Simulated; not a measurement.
Antifluorite Na2Se was calculated with B3LYP (VWN-RPA form) (PAW).

Numerical settings: plane-wave cutoff 460 eV, 6×6×6 k mesh, Fermi–Dirac smearing 0.01 eV, scalar-relativistic PAW data made under PBE.

Computed at the level's own relaxed cell.

Task: Give the computed volume per atom, equilibrium lattice constant a, pressure derivative B′ of the bulk modulus, band gap and bulk modulus.

Result: 
- volume per atom = 26.76 Å³/atom
- equilibrium lattice constant a = 6.848 Å
- pressure derivative B′ of the bulk modulus = 4.2
- band gap = 3.32 eV (on the SCF k mesh) (direct)
- bulk modulus = 24.3 GPa

Spin–orbit coupling is not included.
